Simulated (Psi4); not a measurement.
# CO (carbon monoxide): PBE/cc-pVDZ (sweep point 5)

What is the vertical singlet–triplet gap of CO (carbon monoxide) at PBE/cc-pVDZ (sweep point 5)? 

The results are computed with Psi4 1.11.

## Step 1: Starting point

CO: 2 atoms, total charge 0, spin state singlet. As SMILES, `[C-]#[O+]`. The shape is that of a PBE0-D4/def2-TZVP optimisation.

Bond lengths: C1–O2 1.123 Å.

## Step 2: The energy at PBE/cc-pVDZ (sweep point 5)

The input, co.in:

```
memory 1600 MB

molecule geom {
  0 1
  C      0.90687957    -0.29309652     0.46714030
  O     -0.90687957     0.29309652    -0.46714030
  units au
  symmetry c1
}

set globals {
  basis                cc-pVDZ
  reference            rks
  puream               true
  scf_type             pk
  dft_radial_points    75
  dft_spherical_points 302
}

E = energy('pbe')
print_variables()
```

Started as:

```console
psi4 -i co.in -o co.out -n 1
```

co.out, shortened:

```text
[...]
  Running in c1 symmetry.
[...]
  Nuclear repulsion =   22.611783245024760
[...]
  Multiplicity = 1
[...]
  Nalpha       = 7
  Nbeta        = 7
[...]
    Number of basis functions: 28
[...]
   @RKS iter   1:  -113.13803909277217   -3.30236e-01   1.31295e-02 DIIS/ADIIS
[...]
   @RKS iter   7:  -113.19357754520441   -1.17709e-07   7.23940e-07 DIIS
[...]
    Orbital Energies [Eh]
    ---------------------
    Doubly Occupied:
       1A    -18.865896     2A     -9.999967     3A     -1.073066
       4A     -0.507544     5A     -0.425176     6A     -0.425176
       7A     -0.316426
[...]
  @RKS Final Energy:  -113.19357754520441
   => Energetics <=
    Nuclear Repulsion Energy =             22.6117832450247604
    One-Electron Energy =                -198.5272336156533299
    Two-Electron Energy =                  76.5018801106134276
    DFT Exchange-Correlation Energy =     -13.7800072851892548
    Empirical Dispersion Energy =           0.0000000000000000
    VV10 Nonlocal Energy =                  0.0000000000000000
    Total Energy =                       -113.1935775452044055
[...]
 Multipole Moments:
 ------------------------------------------------------------------------------------
     Multipole            Electronic (a.u.)      Nuclear  (a.u.)        Total (a.u.)
 ------------------------------------------------------------------------------------
 L = 1.  Multiply by 2.5417464519 to convert [e a0] to [Debye]
 Dipole X            :         -0.0000000            0.0000000           -0.0000000
 Dipole Y            :          0.0000000            0.0000000            0.0000000
 Dipole Z            :         -0.1360359           -0.0023137           -0.1383496
 Magnitude           :                                                    0.1383496
[...]
```

Wall time 2.8 s (1 thread of Intel Xeon Platinum 8259CL at 2.50GHz (Skylake/Cascade Lake), shared host); peak memory 0.26 GiB.

## Step 3: The triplet, same level

The input, calc.dat:

```
memory 1600 MB

molecule system {
  0 3
  C      0.90687957    -0.29309652     0.46714030
  O     -0.90687957     0.29309652    -0.46714030
  units au
  symmetry c1
}

set reference uks
set puream true
set scf_type pk
set dft_radial_points 75
set dft_spherical_points 302
set maxiter 150

energy_value, wavefunction = energy('pbe/cc-pVDZ', return_wfn=True)
print_variables()
```

Started as:

```console
psi4 -n 1 calc.dat calc.out
```

calc.out, shortened:

```text
[...]
  Running in c1 symmetry.
[...]
  Nuclear repulsion =   22.611783245024760
[...]
  Multiplicity = 3
[...]
  Nalpha       = 8
  Nbeta        = 6
[...]
    Number of basis functions: 28
[...]
   @UKS iter   1:  -112.87224156980118   -6.44383e-02   1.76948e-02 DIIS/ADIIS
[...]
   @UKS iter   9:  -112.96902887021014   -9.92742e-10   1.13218e-07 DIIS
[...]
   @S^2 Observed:                2.007619879E+00
[...]
    Orbital Energies [Eh]
    ---------------------
    Alpha Occupied:
       1A    -18.830673     2A    -10.023190     3A     -1.053539
       4A     -0.508479     5A     -0.414527     6A     -0.413254
       7A     -0.400842     8A     -0.089104
    Alpha Virtual:
       9A     -0.082923    10A      0.207821    11A      0.391853
      12A      0.397396    13A      0.440227    14A      0.679658
      15A      0.782675    16A      0.906596    17A      0.907625
      18A      1.012030    19A      1.015584    20A      1.183080
      21A      1.187882    22A      1.602552    23A      1.893923
      24A      2.502632    25A      2.504372    26A      2.958556
[...]
  @UKS Final Energy:  -112.96902887021014
   => Energetics <=
    Nuclear Repulsion Energy =             22.6117832450247604
    One-Electron Energy =                -198.4681880231900664
    Two-Electron Energy =                  76.7205579861594487
    DFT Exchange-Correlation Energy =     -13.8331820782042687
    Empirical Dispersion Energy =           0.0000000000000000
    VV10 Nonlocal Energy =                  0.0000000000000000
    Total Energy =                       -112.9690288702101384
[...]
 Multipole Moments:
 ------------------------------------------------------------------------------------
     Multipole            Electronic (a.u.)      Nuclear  (a.u.)        Total (a.u.)
 ------------------------------------------------------------------------------------
 L = 1.  Multiply by 2.5417464519 to convert [e a0] to [Debye]
 Dipole X            :         -0.0000000            0.0000000           -0.0000000
 Dipole Y            :          0.0000000            0.0000000            0.0000000
 Dipole Z            :          0.3962763           -0.0023137            0.3939626
 Magnitude           :                                                    0.3939626
[...]
```

It took 3.3 s on 1 thread of Intel Xeon Platinum 8259CL at 2.50GHz (Skylake/Cascade Lake), shared host; peak memory 0.26 GiB.

## Step 4: Results

At PBE/cc-pVDZ (sweep point 5):

| quantity | value |
| --- | --- |
| singlet: total energy | -113.19358 Eh |
| singlet: dipole moment | 0.35 D |
| singlet: HOMO energy | -8.61 eV |
| singlet: LUMO energy | -1.49 eV |
| singlet: HOMO–LUMO gap | 7.12 eV |
| triplet: total energy | -112.96903 Eh |
| triplet: dipole moment | 1.00 D |
| triplet: HOMO energy (highest over α and β) | -2.42 eV |
| triplet: ⟨S²⟩ | 2.008 |
| vertical energy of the triplet above the singlet | 6.110 eV |

**Reading.** At this shape the triplet lies 6.11 eV (590 kJ/mol) above the singlet.
